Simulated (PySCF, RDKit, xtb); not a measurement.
# Si2H3S+: from the formula to a structure, part 3 of 3

Only the formula Si2H3S+ is given (charge +1). Aim: find the structure of lowest free energy at 298.15 K, then its properties.

xtb, the unnamed code and PySCF; isolated molecules.

## (13) Free energies and the winner

Energies in kcal/mol from c481a; G adds the thermal terms to the CCSD(T)/def2-SVP + MP2/def2-TZVPP - MP2/def2-SVP energy. The columns left of the relaxed level are at the tight-binding geometries.

| label | SMILES | spin | GFN2-xTB | HF/STO-3G | r2SCAN-D4/def2-SVP | B3LYP-D3(BJ)/def2-SVP | HF/def2-SVP | MP2/def2-SVP | CCSD(T)/def2-SVP + MP2/def2-TZVPP - MP2/def2-SVP | G | share at equilibrium | T1 |
| --- | --- | --- | --- | --- | --- | --- | --- | --- | --- | --- | --- | --- |
| c481a | [Si+]#S[SiH3] | singlet | 0.0 | 0.0 | 0.0 | 0.0 | 0.0 | 0.0 | 0.0 | 0.0 | 100.0 % | 0.020 |
| c312a | [SiH]1=[S+][SiH2]1 | singlet | 13.2 | 33.8 | 3.2 | 9.2 | 14.8 | 8.4 | 7.6 | 8.0 | < 0.1 % | 0.022 |
| c130 | [SiH3][Si]#[S+] | singlet | -2.0 | 20.6 | 8.3 | 11.3 | 17.0 | 8.2 | 11.3 | 12.7 | < 0.1 % | 0.024 |

Lowest found: c481a, `[Si+]#S[SiH3]`, a singlet. Bond lengths: S1–Si2 2.030 Å, S1–Si3 2.310 Å, Si3–H4 1.478 Å, Si3–H5 1.478 Å, Si3–H6 1.476 Å. Angles: Si2–S1–Si3 113.9°, S1–Si3–H4 104.0°, S1–Si3–H5 104.0°, S1–Si3–H6 99.3°, H4–Si3–H5 114.9°, H4–Si3–H6 115.8°, H5–Si3–H6 115.8°.

```xyz
6

S    -1.6905   -0.7254    1.9564
Si   -2.8802   -2.3593    1.7651
Si   -0.3246   -0.3425    0.1326
H     0.5037   -1.5633    0.0425
H    -1.2690   -0.1477   -0.9876
H     0.3704    0.8711    0.6044
```

## (14) Density, orbitals and dipole (PBE0/def2-TZVPD)

Input file input.py:

```python
import pyscf.grad
from pyscf import gto, dft

mol = gto.M(
    atom='''
S   -1.690503  -0.725363   1.956387
Si  -2.880207  -2.359317   1.765106
Si  -0.324615  -0.342486   0.132636
H    0.503745  -1.563284   0.042474
H   -1.268956  -0.147691  -0.987587
H    0.370391   0.871095   0.604449
''',
    charge=1,
    basis='def2-tzvpd',
    spin=0,
    max_memory=3720,
    verbose=3,
)

mf = dft.RKS(mol)
mf.xc = 'pbe0'
mf = mf.density_fit(auxbasis='def2-universal-jkfit')
mf.grids.level = 3
mf.conv_tol = 1e-09
mf.max_cycle = 100
mf.kernel()
if not mf.converged:
    mf = mf.newton().run(mf.mo_coeff, mf.mo_occ)

etot = mf.e_tot
print(f'total energy: {etot:.8f} hartree')
grad = mf.Gradients().kernel()
dip = mf.dip_moment()
pop, q = mf.mulliken_pop()
```

On the command line:

```bash
OMP_NUM_THREADS=2 python input.py
```

Log:

```text
converged SCF energy = -978.343568829333
total energy: -978.34356883 hartree
--------------- DFRKS gradients ---------------
         x                y                z
0 S     0.0020365565     0.0058626794     0.0045591495
1 Si    -0.0065437811    -0.0081430328     0.0000949349
2 Si     0.0039504518     0.0026260190    -0.0032014680
3 H     0.0007274441    -0.0014844416    -0.0002368032
4 H    -0.0010691899    -0.0000515537    -0.0012786558
5 H     0.0009010154     0.0011756409     0.0000630299
----------------------------------------------

WARN: System has nonzero charge 1; the dipole moment is origin-dependent.
Location of origin: [0. 0. 0.]

Dipole moment(X, Y, Z, Debye): -8.57306, -7.13495,  5.17932
 ** Mulliken pop  **
pop of  0 S 1s            2.01010
pop of  0 S 2s            0.47456
pop of  0 S 3s            1.48400
pop of  0 S 4s            1.10015
pop of  0 S 5s            0.79309
pop of  0 S 6s           -0.01687
pop of  0 S 2px           1.39466
pop of  0 S 2py           1.39633
pop of  0 S 2pz           1.39426
pop of  0 S 3px           0.55620
pop of  0 S 3py           0.55507
pop of  0 S 3pz           0.55661
pop of  0 S 4px           0.30215
pop of  0 S 4py           0.31366
pop of  0 S 4pz           0.29889
pop of  0 S 5px           0.80622
pop of  0 S 5py           0.81218
pop of  0 S 5pz           0.81602
pop of  0 S 6px           0.32253
pop of  0 S 6py           0.30649
pop of  0 S 6pz           0.36103
pop of  0 S 7px           0.00574
pop of  0 S 7py           0.00485
pop of  0 S 7pz          -0.00076
pop of  0 S 3dxy          0.00494
pop of  0 S 3dyz          0.00191
pop of  0 S 3dz^2         0.00370
pop of  0 S 3dxz          0.00232
pop of  0 S 3dx2-y2       0.00297
pop of  0 S 4dxy          0.01202
pop of  0 S 4dyz          0.00851
pop of  0 S 4dz^2         0.01124
pop of  0 S 4dxz          0.00828
pop of  0 S 4dx2-y2       0.01000
pop of  0 S 5dxy          0.00112
pop of  0 S 5dyz          0.00515
pop of  0 S 5dz^2         0.00220
pop of  0 S 5dxz          0.00049
pop of  0 S 5dx2-y2       0.00403
pop of  0 S 4f-3          0.00105
pop of  0 S 4f-2          0.00087
pop of  0 S 4f-1          0.00024
pop of  0 S 4f+0          0.00034
pop of  0 S 4f+1          0.00049
pop of  0 S 4f+2          0.00023
pop of  0 S 4f+3          0.00091
pop of  1 Si 1s           2.00476
pop of  1 Si 2s           0.58276
pop of  1 Si 3s           1.38170
pop of  1 Si 4s           1.28909
pop of  1 Si 5s           0.66967
pop of  1 Si 6s          -0.02540
pop of  1 Si 2px          1.36938
pop of  1 Si 2py          1.37446
pop of  1 Si 2pz          1.35828
pop of  1 Si 3px          0.56687
pop of  1 Si 3py          0.56337
pop of  1 Si 3pz          0.57373
pop of  1 Si 4px          0.15051
pop of  1 Si 4py          0.17615
pop of  1 Si 4pz          0.09923
pop of  1 Si 5px          0.32605
pop of  1 Si 5py          0.40178
pop of  1 Si 5pz          0.13153
pop of  1 Si 6px          0.06402
pop of  1 Si 6py          0.06427
pop of  1 Si 6pz          0.03499
pop of  1 Si 3dxy         0.02250
pop of  1 Si 3dyz         0.00802
pop of  1 Si 3dz^2        0.00789
pop of  1 Si 3dxz         0.00488
pop of  1 Si 3dx2-y2      0.01595
pop of  1 Si 4dxy         0.02132
pop of  1 Si 4dyz         0.02135
pop of  1 Si 4dz^2        0.00717
pop of  1 Si 4dxz         0.01383
pop of  1 Si 4dx2-y2      0.03962
pop of  1 Si 5dxy        -0.00540
pop of  1 Si 5dyz        -0.00289
pop of  1 Si 5dz^2       -0.00138
pop of  1 Si 5dxz        -0.00237
pop of  1 Si 5dx2-y2     -0.00268
pop of  1 Si 4f-3         0.00657
pop of  1 Si 4f-2         0.00396
pop of  1 Si 4f-1         0.00146
pop of  1 Si 4f+0         0.00227
pop of  1 Si 4f+1         0.00083
pop of  1 Si 4f+2         0.00038
pop of  1 Si 4f+3         0.00359
pop of  2 Si 1s           2.00470
pop of  2 Si 2s           0.57305
pop of  2 Si 3s           1.39354
pop of  2 Si 4s           0.94656
pop of  2 Si 5s           0.57837
pop of  2 Si 6s          -0.01983
pop of  2 Si 2px          1.37477
pop of  2 Si 2py          1.38074
pop of  2 Si 2pz          1.37122
pop of  2 Si 3px          0.56351
pop of  2 Si 3py          0.55991
pop of  2 Si 3pz          0.56554
pop of  2 Si 4px          0.18821
pop of  2 Si 4py          0.21569
pop of  2 Si 4pz          0.17241
pop of  2 Si 5px          0.46585
pop of  2 Si 5py          0.55720
pop of  2 Si 5pz          0.41033
pop of  2 Si 6px          0.07363
pop of  2 Si 6py          0.09738
pop of  2 Si 6pz          0.04983
pop of  2 Si 3dxy         0.03145
pop of  2 Si 3dyz         0.00942
pop of  2 Si 3dz^2        0.01845
pop of  2 Si 3dxz         0.03067
pop of  2 Si 3dx2-y2      0.01223
pop of  2 Si 4dxy         0.03861
pop of  2 Si 4dyz         0.01926
pop of  2 Si 4dz^2        0.03224
pop of  2 Si 4dxz         0.04419
pop of  2 Si 4dx2-y2      0.01963
pop of  2 Si 5dxy         0.00019
pop of  2 Si 5dyz        -0.00077
pop of  2 Si 5dz^2       -0.00146
pop of  2 Si 5dxz        -0.00148
pop of  2 Si 5dx2-y2     -0.00019
pop of  2 Si 4f-3         0.00057
pop of  2 Si 4f-2         0.00279
pop of  2 Si 4f-1         0.00221
pop of  2 Si 4f+0         0.00252
pop of  2 Si 4f+1         0.00475
pop of  2 Si 4f+2         0.00428
pop of  2 Si 4f+3         0.00423
pop of  3 H 1s            0.23793
pop of  3 H 2s            0.52044
pop of  3 H 3s            0.14497
pop of  3 H 2px           0.00314
pop of  3 H 2py           0.00554
pop of  3 H 2pz           0.00070
pop of  3 H 3px           0.00106
pop of  3 H 3py          -0.00795
pop of  3 H 3pz           0.00726
pop of  4 H 1s            0.23793
pop of  4 H 2s            0.52044
pop of  4 H 3s            0.14486
pop of  4 H 2px           0.00349
pop of  4 H 2py           0.00093
pop of  4 H 2pz           0.00497
pop of  4 H 3px          -0.00609
pop of  4 H 3py           0.00739
pop of  4 H 3pz          -0.00095
pop of  5 H 1s            0.23662
pop of  5 H 2s            0.51776
pop of  5 H 3s            0.15279
pop of  5 H 2px           0.00241
pop of  5 H 2py           0.00586
pop of  5 H 2pz           0.00133
pop of  5 H 3px           0.00714
pop of  5 H 3py          -0.00200
pop of  5 H 3pz           0.00140
 ** Mulliken atomic charges  **
charge of    0S =     -0.13016
charge of    1Si =      0.67593
charge of    2Si =      0.20362
charge of    3H =      0.08690
charge of    4H =      0.08702
charge of    5H =      0.07669
```

Wall time 12 s (2 threads of Intel Xeon at 2.60GHz (Ice Lake), shared host); peak memory 1.4 GiB.

## (15) Electronic excitations (TD-CAM-B3LYP/def2-SVPD)

An in-house driver calls PySCF's response routines at TD-CAM-B3LYP/def2-SVPD; it has no typed input.

Log:

```text
coarse grid: 6736 points
cycle   1  E = -978.2447678965  dE =  1.988e-01  |g| = 3.510e-01  |ddm| = 2.402e+00
cycle   2  E = -978.2464667070  dE = -1.699e-03  |g| = 3.921e-01  |ddm| = 1.182e+00
cycle   3  E = -978.2999867977  dE = -5.352e-02  |g| = 6.671e-02  |ddm| = 6.142e-01
cycle   4  E = -978.3014608419  dE = -1.474e-03  |g| = 1.194e-02  |ddm| = 1.349e-01
cycle   5  E = -978.3015229231  dE = -6.208e-05  |g| = 3.510e-03  |ddm| = 3.299e-02
cycle   6  E = -978.3015294540  dE = -6.531e-06  |g| = 8.434e-04  |ddm| = 8.117e-03
final grid: 51720 points
cycle   7  E = -978.4096962367  dE = -2.598e-06  |g| = 6.476e-04  |ddm| = 1.048e-02
cycle   8  E = -978.4096964357  dE = -1.990e-07  |g| = 4.227e-04  |ddm| = 1.984e-03
cycle   9  E = -978.4096965139  dE = -7.821e-08  |g| = 1.255e-04  |ddm| = 7.455e-04
cycle  10  E = -978.4096965312  dE = -1.730e-08  |g| = 7.306e-05  |ddm| = 3.809e-04
cycle  11  E = -978.4096965355  dE = -4.294e-09  |g| = 2.003e-05  |ddm| = 1.738e-04
cycle  12  E = -978.4096965360  dE = -4.966e-10  |g| = 2.971e-06  |ddm| = 7.293e-05
converged SCF energy = -978.4096965360

Static polarisability (au): isotropic 68.442, principal 53.635 58.966 92.725

Singlet excitations
state   eV       nm        f      main configurations
  1   3.5953    344.9   0.00005   H->L 0.96
  2   3.8722    320.2   0.01262   H-1->L 0.92
  3   4.3873    282.6   0.01770   H-1->L+1 0.96
  4   4.7556    260.7   0.01140   H->L+1 0.58, H-2->L 0.35
  5   5.6013    221.3   0.00949   H-2->L+1 0.94
  6   5.8486    212.0   0.14221   H-2->L 0.59, H->L+1 0.28
  7   6.3817    194.3   0.00415   H-4->L 0.93
  8   6.5411    189.5   0.06933   H-3->L 0.91

Triplet excitations (Tamm-Dancoff, eV): 2.7178 3.2479 3.3737
```

Run time: 4.2 s. Hardware: 2 threads of Intel Xeon at 2.60GHz (Ice Lake), shared host; peak memory 0.38 GiB.

The roots found:

| excited state | energy (eV) | strength |
| --- | --- | --- |
| 1 | 3.595 | 0.0001 |
| 2 | 3.872 | 0.0126 |
| 3 | 4.387 | 0.0177 |
| 4 | 4.756 | 0.0114 |
| 5 | 5.601 | 0.0095 |
| 6 | 5.849 | 0.1422 |
| 7 | 6.382 | 0.0042 |
| 8 | 6.541 | 0.0693 |

## (16) NMR shieldings (GIAO PBE0/pcSseg-1)

An in-house driver calls PySCF's response routines at GIAO PBE0/pcSseg-1; it has no typed input.

Log:

```text
coarse grid: 6736 points
cycle   1  E = -978.1996493415  dE =  2.715e-01  |g| = 3.434e-01  |ddm| = 2.273e+00
cycle   2  E = -978.0691839820  dE =  1.305e-01  |g| = 7.126e-01  |ddm| = 1.325e+00
cycle   3  E = -978.2459422841  dE = -1.768e-01  |g| = 9.884e-02  |ddm| = 8.194e-01
cycle   4  E = -978.2487137887  dE = -2.772e-03  |g| = 1.957e-02  |ddm| = 1.355e-01
cycle   5  E = -978.2488257908  dE = -1.120e-04  |g| = 5.465e-03  |ddm| = 2.522e-02
cycle   6  E = -978.2488351931  dE = -9.402e-06  |g| = 1.008e-03  |ddm| = 8.230e-03
final grid: 51720 points
cycle   7  E = -978.2669982982  dE = -4.002e-06  |g| = 4.376e-03  |ddm| = 1.251e-02
cycle   8  E = -978.2669847824  dE =  1.352e-05  |g| = 7.480e-03  |ddm| = 1.262e-02
cycle   9  E = -978.2670035129  dE = -1.873e-05  |g| = 5.396e-04  |ddm| = 9.006e-03
cycle  10  E = -978.2670036271  dE = -1.142e-07  |g| = 5.792e-05  |ddm| = 7.158e-04
cycle  11  E = -978.2670036281  dE = -1.016e-09  |g| = 1.575e-05  |ddm| = 8.766e-05
cycle  12  E = -978.2670036282  dE = -8.163e-11  |g| = 3.394e-06  |ddm| = 2.378e-05
converged SCF energy = -978.2670036282

GIAO shielding tensors (ppm)
atom      isotropic    diamagn.    paramagn.     s11        s22        s33       span
  0 S      127.645    1058.671    -931.026   -583.874    -20.603    987.411   1571.286
  1 Si    -113.122     873.108    -986.229   -643.282   -506.479    810.396   1453.678
  2 Si     365.269     877.835    -512.565    335.054    338.280    422.473     87.419
  3 H       25.400      27.850      -2.450     21.755     24.511     29.933      8.178
  4 H       25.400      27.866      -2.466     21.752     24.511     29.936      8.184
  5 H       25.813      27.117      -1.304     22.251     23.928     31.262      9.011
```

It took 3.3 s on 2 threads of Intel Xeon at 2.60GHz (Ice Lake), shared host; peak memory 0.33 GiB.

Isotropic shieldings, averaged over atoms that the bond graph makes equivalent (absolute, not shifts):

| atoms | shielding (ppm) |
| --- | --- |
| S1 | 127.6 |
| Si2 | -113.1 |
| Si3 | 365.3 |
| H4, H5, H6 | 25.54 |

## (17) One electron fewer at the same geometry (PBE0/def2-TZVPD)

Input file job.py:

```python
from pyscf import gto, dft

molecule = gto.M(
    atom=[
    ('S', (-1.690503, -0.725363, 1.956387)),
    ('Si', (-2.880207, -2.359317, 1.765106)),
    ('Si', (-0.324615, -0.342486, 0.132636)),
    ('H', (0.503745, -1.563284, 0.042474)),
    ('H', (-1.268956, -0.147691, -0.987587)),
    ('H', (0.370391, 0.871095, 0.604449)),
],
    basis='def2-tzvpd',
    spin=1,
    charge=2,
    verbose=3,
    max_memory=3720,
)

mf = dft.UKS(molecule, xc='pbe0')
mf = mf.density_fit(auxbasis='def2-universal-jkfit')
mf.grids.level = 3
mf.conv_tol = 1e-09
mf.max_cycle = 100
mf.kernel()
if not mf.converged:
    mf = mf.newton().run(mf.mo_coeff, mf.mo_occ)
for _ in range(3):
    mo, _, stable, _ = mf.stability(return_status=True)
    if stable:
        break
    mf.kernel(mf.make_rdm1(mo, mf.mo_occ))

etot = mf.e_tot
print('Final energy', etot)
```

On the command line:

```bash
OMP_NUM_THREADS=2 python job.py
```

Log:

```text
WARN: HOMO -0.286372232293225 >= LUMO -0.286372232293225

converged SCF energy = -977.762396761519  <S^2> = 0.76444179  2S+1 = 2.01439
<class 'pyscf.df.df_jk.DFUKS'> wavefunction has an internal instability
converged SCF energy = -977.762966150755  <S^2> = 0.77409424  2S+1 = 2.0239508
<class 'pyscf.df.df_jk.DFUKS'> wavefunction is stable in the internal stability analysis
Final energy -977.7629661507553
```

Wall time 2.2 min (2 threads of Intel Xeon at 2.60GHz (Ice Lake), shared host); peak memory 0.68 GiB.

## (18) One electron more at the same geometry (PBE0/def2-TZVPD)

Input file start.xyz:

```xyz
6
H3SSi2
S     -1.690503    -0.725363     1.956387
Si    -2.880207    -2.359317     1.765106
Si    -0.324615    -0.342486     0.132636
H      0.503745    -1.563284     0.042474
H     -1.268956    -0.147691    -0.987587
H      0.370391     0.871095     0.604449
```

Input file run.py:

```python
from pyscf import gto, dft

mol = gto.Mole()
mol.atom = 'start.xyz'
mol.max_memory = 3720
mol.basis = 'def2-tzvpd'
mol.verbose = 3
mol.spin = 1
mol.charge = 0
mol.build()

mf = dft.UKS(mol, xc='pbe0')
mf = mf.density_fit(auxbasis='def2-universal-jkfit')
mf.max_cycle = 100
mf.conv_tol = 1e-09
mf.grids.level = 3
mf.kernel()
if not mf.converged:
    mf = mf.newton().run(mf.mo_coeff, mf.mo_occ)
for _ in range(3):
    mo, _, stable, _ = mf.stability(return_status=True)
    if stable:
        break
    mf.kernel(mf.make_rdm1(mo, mf.mo_occ))

e_tot = mf.e_tot
print('E(%s) = %.9f' % ('PBE0', e_tot))
```

On the command line:

```bash
OMP_NUM_THREADS=2 python run.py
```

Log:

```text
WARN: HOMO -0.130100143759408 >= LUMO -0.130100143759408

converged SCF energy = -978.59445799691  <S^2> = 0.75907442  2S+1 = 2.0090539
<class 'pyscf.df.df_jk.DFUKS'> wavefunction is stable in the internal stability analysis
E(PBE0) = -978.594457997
```

Run time: 67 s. Hardware: 2 threads of Intel Xeon at 2.60GHz (Ice Lake), shared host; peak memory 0.68 GiB.

## (19) The triplet at the same geometry (PBE0/def2-TZVPD)

Input file input.py:

```python
from pyscf import gto, dft

system = gto.M(
    atom='''
S     -1.690503    -0.725363     1.956387
Si    -2.880207    -2.359317     1.765106
Si    -0.324615    -0.342486     0.132636
H      0.503745    -1.563284     0.042474
H     -1.268956    -0.147691    -0.987587
H      0.370391     0.871095     0.604449
''',
    max_memory=3720,
    charge=1,
    spin=2,
    basis='def2-tzvpd',
    verbose=3,
)

mf = dft.UKS(system, xc='pbe0')
mf = mf.density_fit(auxbasis='def2-universal-jkfit')
mf.max_cycle = 100
mf.conv_tol = 1e-09
mf.grids.level = 3
mf.kernel()
if not mf.converged:
    mf = mf.newton().run(mf.mo_coeff, mf.mo_occ)
for _ in range(3):
    mo, _, stable, _ = mf.stability(return_status=True)
    if stable:
        break
    mf.kernel(mf.make_rdm1(mo, mf.mo_occ))

e_tot = mf.e_tot
print(f'total energy: {e_tot:.8f} hartree')
```

On the command line:

```bash
OMP_NUM_THREADS=2 python input.py
```

Log:

```text
WARN: HOMO -0.130100143759408 >= LUMO -0.286372232293225

WARN: HOMO -0.459290919258461 >= LUMO -0.472275426213191

WARN: HOMO -0.419581109534153 >= LUMO -0.445988116487552

WARN: HOMO -0.410101356503123 >= LUMO -0.422879070098425

WARN: HOMO -0.411682953031562 >= LUMO -0.417653106005755

WARN: HOMO -0.411935325043679 >= LUMO -0.41635068884592

WARN: HOMO -0.412807582579621 >= LUMO -0.416592604184888

WARN: HOMO -0.412918167167636 >= LUMO -0.41641090412314

WARN: HOMO -0.413011077922391 >= LUMO -0.416347897563387

WARN: HOMO -0.413033478743273 >= LUMO -0.416298148729954

WARN: HOMO -0.413083837728529 >= LUMO -0.416315733520076

WARN: HOMO -0.413078308575798 >= LUMO -0.416308687300205

WARN: HOMO -0.413080903782191 >= LUMO -0.416306931572432

WARN: HOMO -0.413082935031667 >= LUMO -0.416306426209498

WARN: HOMO -0.413081950474194 >= LUMO -0.416306760587116

converged SCF energy = -978.247315628483  <S^2> = 2.0108532  2S+1 = 3.0072267
<class 'pyscf.df.df_jk.DFUKS'> wavefunction is stable in the internal stability analysis
total energy: -978.24731563 hartree
```

Wall time 69 s (2 threads of Intel Xeon at 2.60GHz (Ice Lake), shared host); peak memory 0.68 GiB.

## (20) Stability of the closed-shell solution (PBE0/def2-SVP)

Input file mol.xyz:

```xyz
6
H3SSi2
S     -1.690503    -0.725363     1.956387
Si    -2.880207    -2.359317     1.765106
Si    -0.324615    -0.342486     0.132636
H      0.503745    -1.563284     0.042474
H     -1.268956    -0.147691    -0.987587
H      0.370391     0.871095     0.604449
```

Input file job.py:

```python
# [Si+]#S[SiH3]
from pyscf import gto, dft

mol = gto.Mole()
mol.atom = 'mol.xyz'
mol.verbose = 3
mol.charge = 1
mol.max_memory = 3720
mol.basis = 'def2-svp'
mol.spin = 0
mol.build()

mf = dft.RKS(mol)
mf.xc = 'pbe0'
mf = mf.density_fit(auxbasis='def2-universal-jkfit')
mf.max_cycle = 100
mf.grids.level = 3
mf.kernel()
if not mf.converged:
    mf = mf.newton().run(mf.mo_coeff, mf.mo_occ)

e_tot = mf.e_tot
print(f'total energy: {e_tot:.8f} hartree')
mo_i, mo_e, stable_i, stable_e = mf.stability(internal=True, external=True, return_status=True)
print('stable: internal', stable_i, 'external', stable_e)
```

On the command line:

```bash
OMP_NUM_THREADS=2 python job.py
```

Log:

```text
converged SCF energy = -978.001105761609
total energy: -978.00110576 hartree
<class 'pyscf.df.df_jk.DFRKS'> wavefunction is stable in the internal stability analysis
<class 'pyscf.df.df_jk.DFRKS'> wavefunction is stable in the real -> complex stability analysis
<class 'pyscf.df.df_jk.DFRKS'> wavefunction is stable in the RHF/RKS -> UHF/UKS stability analysis
stable: internal True external True
```

Run time: 21 s. Hardware: 2 threads of Intel Xeon at 2.60GHz (Ice Lake), shared host; peak memory 0.42 GiB.

## (21) Summary of results

The summary covers parts 1 to 3.

```
                                           quantity                                                                                                                              value
                             lowest structure found                                                                                                             [Si+]#S[SiH3], singlet
                                      next finalist                                                                              [SiH]1=[S+][SiH2]1, singlet, 8.0 kcal/mol higher in G
          share at equilibrium, among the finalists                                                                                                                            100.0 %
                                             funnel  25 starts, 16 minima at GFN2-xTB from these starts (21 with those found later), 12 screening runs, 2 rescued, 3 relaxed, 3 ranked
         lowest excitation (TD-CAM-B3LYP/def2-SVPD)                                                                                                                3.60 eV (f = 0.000)
       strongest of the states computed, same level                                                                                                                5.85 eV (f = 0.142)
lowest triplet excitation, same level, Tamm-Dancoff                                                                                                                            2.72 eV
```

The lowest structure found is `[Si+]#S[SiH3]`. The margin of 8.0 kcal/mol over the next finalist is beyond the usual error of the last level; it says nothing of structures that weren't ranked. HF/STO-3G, r2SCAN-D4/def2-SVP, B3LYP-D3(BJ)/def2-SVP, HF/def2-SVP and MP2/def2-SVP already put its bonding pattern lowest among the structures in one piece; GFN2-xTB favours the singlet [SiH3][Si]#[S+]. A large T1 diagnostic among the finalists warns that one reference determinant may not suffice. It concerns: the winner; the finalist [SiH]1=[S+][SiH2]1 (singlet); the finalist [SiH3][Si]#[S+] (singlet). One minimum inside the window was never screened. The search is not exhaustive (a finite list of starts, one conformer a finalist), so a lower isomer can't be ruled out. Patterns outside the rules of the enumeration were met only by chance.
